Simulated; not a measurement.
Geometry (Å), basis def2-TZVP:
```xyz
6

C     -0.33612     0.04370     0.03105
O      0.88150    -0.45276    -0.35513
H     -0.53087    -0.11675     1.07439
H     -1.04990    -0.62796    -0.45499
H     -0.54188     1.05905    -0.23874
H      1.59359     0.07153     0.03751
```

Output of a run of the program:

```
WARN dft: RAYON_NUM_THREADS=1 ignored (pool sized by the plan → 1); use --threads N
Functional definition: B3LYP
integrals: 0.01 GiB planned
507 factors; their error is unknown
mean field: 0.22 GiB planned
mean field evaluation 1: about -3146.3655 eV, gradient 1.6e1 eV
mean field evaluation 2: about -3145.5870 eV, gradient 2.2e1 eV
mean field evaluation 4: about -3147.6907 eV, gradient 1.4e0 eV
mean field evaluation 8: about -3147.7011 eV, gradient 4.2e-2 eV
mean field evaluation 16: about -3147.6955 eV, gradient 2.0e-5 eV
mean field -3147.69546527 eV, -115.6756747639 hartree, gradient 2.1e-5 eV, S^2 0.750503; 2 other end points of the search recorded, 0 dependent functions left out
the calculation of the forces begins
reference -3147.69566840 eV, -115.6756822289 hartree; 10, 9 occupied and 76, 77 virtual orbitals, 507 factors
relax step   1: F+E_penalty+E_count = -3147.78015187 eV  Δ(F+E_penalty+E_count) = +0.000e0 eV  max|allowed force component| = 1.496e0 eV/Å  Δτ_max = 0.0000 Å  (40 SCF iters, accepted)
these checks for a lower state are left out or cut short: starts, cluster_reference, orbital_swaps, neighbouring_geometries, increment
integrals: 0.01 GiB planned
507 factors; their error is unknown
mean field: 0.22 GiB planned
mean field -3147.87985108 eV, -115.6824508177 hartree, gradient 5.1e-5 eV, S^2 0.750562; 0 other end points of the search recorded, 0 dependent functions left out
the calculation of the forces begins
reference -3147.88005937 eV, -115.6824584722 hartree; 10, 9 occupied and 76, 77 virtual orbitals, 507 factors
relax step   2: F+E_penalty+E_count = -3147.96430579 eV  Δ(F+E_penalty+E_count) = -1.842e-1 eV  max|allowed force component| = 7.722e-1 eV/Å  Δτ_max = 0.0612 Å  (33 SCF iters, accepted)
these checks for a lower state are left out or cut short: starts, cluster_reference, orbital_swaps, neighbouring_geometries, increment
integrals: 0.01 GiB planned
507 factors; their error is unknown
mean field: 0.22 GiB planned
mean field evaluation 32: about -3147.9199 eV, gradient 2.5e-1 eV
mean field -3147.92016268 eV, -115.6839322417 hartree, gradient 5.6e-5 eV, S^2 0.750609; 0 other end points of the search recorded, 0 dependent functions left out
the calculation of the forces begins
reference -3147.92037119 eV, -115.6839399043 hartree; 10, 9 occupied and 76, 77 virtual orbitals, 507 factors
relax step   3: F+E_penalty+E_count = -3148.00465879 eV  Δ(F+E_penalty+E_count) = -4.035e-2 eV  max|allowed force component| = 1.936e-1 eV/Å  Δτ_max = 0.0411 Å  (32 SCF iters, accepted)
these checks for a lower state are left out or cut short: starts, cluster_reference, orbital_swaps, neighbouring_geometries, increment
integrals: 0.01 GiB planned
507 factors; their error is unknown
mean field: 0.22 GiB planned
mean field -3147.92151636 eV, -115.6839819885 hartree, gradient 1.7e-5 eV, S^2 0.750610; 0 other end points of the search recorded, 0 dependent functions left out
the calculation of the forces begins
reference -3147.92172505 eV, -115.6839896574 hartree; 10, 9 occupied and 76, 77 virtual orbitals, 507 factors
relax step   4: F+E_penalty+E_count = -3148.00601228 eV  Δ(F+E_penalty+E_count) = -1.353e-3 eV  max|allowed force component| = 3.679e-2 eV/Å  Δτ_max = 0.0057 Å  (34 SCF iters, accepted)
these checks for a lower state are left out or cut short: starts, cluster_reference, orbital_swaps, neighbouring_geometries, increment
integrals: 0.01 GiB planned
507 factors; their error is unknown
mean field: 0.22 GiB planned
mean field -3147.92158277 eV, -115.6839844291 hartree, gradient 1.2e-5 eV, S^2 0.750609; 0 other end points of the search recorded, 0 dependent functions left out
the calculation of the forces begins
reference -3147.92179142 eV, -115.6839920966 hartree; 10, 9 occupied and 76, 77 virtual orbitals, 507 factors
relax step   5: F+E_penalty+E_count = -3148.00608698 eV  Δ(F+E_penalty+E_count) = -7.470e-5 eV  max|allowed force component| = 8.321e-3 eV/Å  Δτ_max = 0.0028 Å  (35 SCF iters, accepted)
these checks for a lower state are left out or cut short: starts, cluster_reference, orbital_swaps, neighbouring_geometries, increment
integrals: 0.01 GiB planned
507 factors; their error is unknown
[...]
these checks for a lower state are left out or cut short: starts, cluster_reference, orbital_swaps, neighbouring_geometries, increment
integrals: 0.01 GiB planned
507 factors; their error is unknown
mean field: 0.22 GiB planned
mean field -3147.92209956 eV, -115.6840034205 hartree, gradient 1.7e-5 eV, S^2 0.750608; 0 other end points of the search recorded, 0 dependent functions left out
the calculation of the forces begins
reference -3147.92230974 eV, -115.6840111444 hartree; 10, 9 occupied and 76, 77 virtual orbitals, 507 factors
relax step  10: F+E_penalty+E_count = -3148.00661601 eV  Δ(F+E_penalty+E_count) = -3.304e-4 eV  max|allowed force component| = 1.114e-1 eV/Å  Δτ_max = 0.0363 Å  (32 SCF iters, accepted)
these checks for a lower state are left out or cut short: starts, cluster_reference, orbital_swaps, neighbouring_geometries, increment
integrals: 0.01 GiB planned
507 factors; their error is unknown
mean field: 0.22 GiB planned
mean field -3147.92273285 eV, -115.6840266934 hartree, gradient 1.3e-5 eV, S^2 0.750609; 0 other end points of the search recorded, 0 dependent functions left out
the calculation of the forces begins
reference -3147.92294398 eV, -115.6840344525 hartree; 10, 9 occupied and 76, 77 virtual orbitals, 507 factors
relax step  11: F+E_penalty+E_count = -3148.00724229 eV  Δ(F+E_penalty+E_count) = -6.263e-4 eV  max|allowed force component| = 1.089e-1 eV/Å  Δτ_max = 0.0225 Å  (33 SCF iters, accepted)
these checks for a lower state are left out or cut short: starts, cluster_reference, orbital_swaps, neighbouring_geometries, increment
integrals: 0.01 GiB planned
507 factors; their error is unknown
mean field: 0.22 GiB planned
mean field evaluation 96: about -3147.9236 eV, gradient 1.5e-4 eV
mean field -3147.92356468 eV, -115.6840572629 hartree, gradient 1.8e-5 eV, S^2 0.750610; 0 other end points of the search recorded, 0 dependent functions left out
the calculation of the forces begins
reference -3147.92377739 eV, -115.6840650796 hartree; 10, 9 occupied and 76, 77 virtual orbitals, 507 factors
relax step  12: F+E_penalty+E_count = -3148.00806447 eV  Δ(F+E_penalty+E_count) = -8.222e-4 eV  max|allowed force component| = 1.247e-1 eV/Å  Δτ_max = 0.0245 Å  (33 SCF iters, accepted)
these checks for a lower state are left out or cut short: starts, cluster_reference, orbital_swaps, neighbouring_geometries, increment
integrals: 0.01 GiB planned
507 factors; their error is unknown
mean field: 0.22 GiB planned
mean field -3147.92456079 eV, -115.6840938692 hartree, gradient 2.3e-5 eV, S^2 0.750611; 0 other end points of the search recorded, 0 dependent functions left out
the calculation of the forces begins
reference -3147.92477495 eV, -115.6841017394 hartree; 10, 9 occupied and 76, 77 virtual orbitals, 507 factors
relax step  13: F+E_penalty+E_count = -3148.00905087 eV  Δ(F+E_penalty+E_count) = -9.864e-4 eV  max|allowed force component| = 1.204e-1 eV/Å  Δτ_max = 0.0212 Å  (33 SCF iters, accepted)
these checks for a lower state are left out or cut short: starts, cluster_reference, orbital_swaps, neighbouring_geometries, increment
integrals: 0.01 GiB planned
507 factors; their error is unknown
mean field: 0.22 GiB planned
mean field -3147.91412598 eV, -115.6837103971 hartree, gradient 1.1e-5 eV, S^2 0.750682; 0 other end points of the search recorded, 0 dependent functions left out
the calculation of the forces begins
reference -3147.91434485 eV, -115.6837184403 hartree; 10, 9 occupied and 76, 77 virtual orbitals, 507 factors
relax step  14: F+E_penalty+E_count = -3147.99855992 eV  Δ(F+E_penalty+E_count) = +1.049e-2 eV  max|allowed force component| = 7.144e-1 eV/Å  Δτ_max = 0.1950 Å  (39 SCF iters, rejected (line search))
these checks for a lower state are left out or cut short: starts, cluster_reference, orbital_swaps, neighbouring_geometries, increment
integrals: 0.01 GiB planned
507 factors; their error is unknown
mean field: 0.22 GiB planned
mean field -3147.93026811 eV, -115.6843036092 hartree, gradient 5.4e-5 eV, S^2 0.750611; 0 other end points of the search recorded, 0 dependent functions left out
the calculation of the forces begins
reference -3147.93048566 eV, -115.6843116041 hartree; 10, 9 occupied and 76, 77 virtual orbitals, 507 factors
relax step  15: F+E_penalty+E_count = -3148.01467948 eV  Δ(F+E_penalty+E_count) = -5.629e-3 eV  max|allowed force component| = 4.458e-2 eV/Å  Δτ_max = 0.0972 Å  (32 SCF iters, accepted)
these checks for a lower state are left out or cut short: starts, cluster_reference, orbital_swaps, neighbouring_geometries, increment
integrals: 0.01 GiB planned
507 factors; their error is unknown
mean field: 0.22 GiB planned
mean field evaluation 128: about -3147.9331 eV, gradient 4.0e-5 eV
mean field -3147.93308624 eV, -115.6844071738 hartree, gradient 4.0e-5 eV, S^2 0.750641; 0 other end points of the search recorded, 0 dependent functions left out
the calculation of the forces begins
reference -3147.93330717 eV, -115.6844152925 hartree; 10, 9 occupied and 76, 77 virtual orbitals, 507 factors
relax step  16: F+E_penalty+E_count = -3148.01747744 eV  Δ(F+E_penalty+E_count) = -2.798e-3 eV  max|allowed force component| = 2.682e-1 eV/Å  Δτ_max = 0.0975 Å  (31 SCF iters, accepted)
these checks for a lower state are left out or cut short: starts, cluster_reference, orbital_swaps, neighbouring_geometries, increment
integrals: 0.01 GiB planned
507 factors; their error is unknown
mean field: 0.22 GiB planned
mean field -3147.94000706 eV, -115.6846615091 hartree, gradient 5.1e-5 eV, S^2 0.750620; 0 other end points of the search recorded, 0 dependent functions left out
the calculation of the forces begins
reference -3147.94023262 eV, -115.6846697982 hartree; 10, 9 occupied and 76, 77 virtual orbitals, 507 factors
relax step  17: F+E_penalty+E_count = -3148.02442084 eV  Δ(F+E_penalty+E_count) = -6.943e-3 eV  max|allowed force component| = 4.337e-2 eV/Å  Δτ_max = 0.0924 Å  (32 SCF iters, accepted)
these checks for a lower state are left out or cut short: starts, cluster_reference, orbital_swaps, neighbouring_geometries, increment
integrals: 0.01 GiB planned
507 factors; their error is unknown
mean field: 0.22 GiB planned
mean field -3147.92263873 eV, -115.6840232346 hartree, gradient 1.1e-5 eV, S^2 0.750629; 0 other end points of the search recorded, 0 dependent functions left out
the calculation of the forces begins
reference -3147.92286324 eV, -115.6840314854 hartree; 10, 9 occupied and 76, 77 virtual orbitals, 507 factors
relax step  18: F+E_penalty+E_count = -3148.00678607 eV  Δ(F+E_penalty+E_count) = +1.763e-2 eV  max|allowed force component| = 5.623e-1 eV/Å  Δτ_max = 0.0621 Å  (33 SCF iters, rejected (line search))
these checks for a lower state are left out or cut short: starts, cluster_reference, orbital_swaps, neighbouring_geometries, increment
integrals: 0.01 GiB planned
507 factors; their error is unknown
mean field: 0.22 GiB planned
mean field -3147.94056496 eV, -115.6846820116 hartree, gradient 1.8e-5 eV, S^2 0.750623; 0 other end points of the search recorded, 0 dependent functions left out
the calculation of the forces begins
reference -3147.94078966 eV, -115.6846902691 hartree; 10, 9 occupied and 76, 77 virtual orbitals, 507 factors
relax step  19: F+E_penalty+E_count = -3148.02494481 eV  Δ(F+E_penalty+E_count) = -5.240e-4 eV  max|allowed force component| = 1.714e-2 eV/Å  Δτ_max = 0.0300 Å  (32 SCF iters, accepted)
these checks for a lower state are left out or cut short: starts, cluster_reference, orbital_swaps, neighbouring_geometries, increment
integrals: 0.01 GiB planned
507 factors; their error is unknown
mean field: 0.22 GiB planned
mean field -3147.94059388 eV, -115.6846830742 hartree, gradient 1.6e-5 eV, S^2 0.750622; 0 other end points of the search recorded, 0 dependent functions left out
the calculation of the forces begins
reference -3147.94081815 eV, -115.6846913161 hartree; 10, 9 occupied and 76, 77 virtual orbitals, 507 factors
relax step  20: F+E_penalty+E_count = -3148.02498175 eV  Δ(F+E_penalty+E_count) = -3.694e-5 eV  max|allowed force component| = 9.493e-3 eV/Å  Δτ_max = 0.0069 Å  (33 SCF iters, accepted)
these checks for a lower state are left out or cut short: starts, cluster_reference, orbital_swaps, neighbouring_geometries, increment
integrals: 0.01 GiB planned
507 factors; their error is unknown
mean field: 0.22 GiB planned
mean field evaluation 160: about -3147.9406 eV, gradient 1.2e-4 eV
mean field -3147.94060137 eV, -115.6846833497 hartree, gradient 1.5e-5 eV, S^2 0.750622; 0 other end points of the search recorded, 0 dependent functions left out
the calculation of the forces begins
reference -3147.94082557 eV, -115.6846915888 hartree; 10, 9 occupied and 76, 77 virtual orbitals, 507 factors
relax step  21: F+E_penalty+E_count = -3148.02498884 eV  Δ(F+E_penalty+E_count) = -7.092e-6 eV  max|allowed force component| = 1.668e-3 eV/Å  Δτ_max = 0.0009 Å  (35 SCF iters, accepted)
integrals: 0.01 GiB planned
507 factors; their error is unknown
mean field: 0.22 GiB planned
mean field -3147.94060137 eV, -115.6846833497 hartree, gradient 6.3e-5 eV, S^2 0.750622; 3 other end points of the search recorded, 0 dependent functions left out
the calculation of the forces begins
reference -3147.94082557 eV, -115.6846915887 hartree; 10, 9 occupied and 76, 77 virtual orbitals, 507 factors
Total energy: -3148.02521304 eV, -115.6877927711 hartree
Atom 0 at    -0.353763    -0.049243     0.096246 Å, force    -0.001656    -0.000566     0.000568 eV/Å
Atom 1 at     0.954844    -0.557621    -0.056756 Å, force     0.001668     0.000074    -0.000364 eV/Å
Atom 2 at    -0.716694    -0.180833     1.129600 Å, force    -0.000723     0.000218    -0.000187 eV/Å
Atom 3 at    -1.059430    -0.544903    -0.591652 Å, force    -0.000511     0.000161     0.000233 eV/Å
Atom 4 at    -0.342991     1.050307    -0.138522 Å, force     0.000865    -0.000238    -0.000016 eV/Å
Atom 5 at     1.534347     0.259120    -0.344831 Å, force     0.000358     0.000350    -0.000233 eV/Å
Dipole moment:    -0.540449    -0.366395     0.185100 e Å
```

Question: Write an input that produces this run.

Answer: The 10 and 9 occupied orbitals make this the doublet radical anion of methanol. Methanol has no bound valence anion: the extra electron is held only by the finite basis (def2-TZVP has no diffuse functions), so the energy and relaxed geometry depend on the basis and are not those of a stable ion. The input is not unique; one that fits is 
Input:
```yaml
crystal:
  periodic: [false, false, false]
  atoms:
    - {symbol: C, position_ang: [-0.33612260, 0.04370163, 0.03105195]}
    - {symbol: O, position_ang: [0.88149844, -0.45275645, -0.35512860]}
    - {symbol: H, position_ang: [-0.53086916, -0.11674630, 1.07438747]}
    - {symbol: H, position_ang: [-1.04989613, -0.62795650, -0.45499190]}
    - {symbol: H, position_ang: [-0.54188495, 1.05905001, -0.23874235]}
    - {symbol: H, position_ang: [1.59358692, 0.07153466, 0.03750854]}
basis:
  gaussian:
    orbitals: def2-TZVP
hamiltonian:
  xc: b3lyp
  dispersion: d3bj
total_charge: -1
magnetization: {spin_polarized: true, initial_magnetization: 1}
relax: {f_tol: 0.002, max_steps: 150}
```
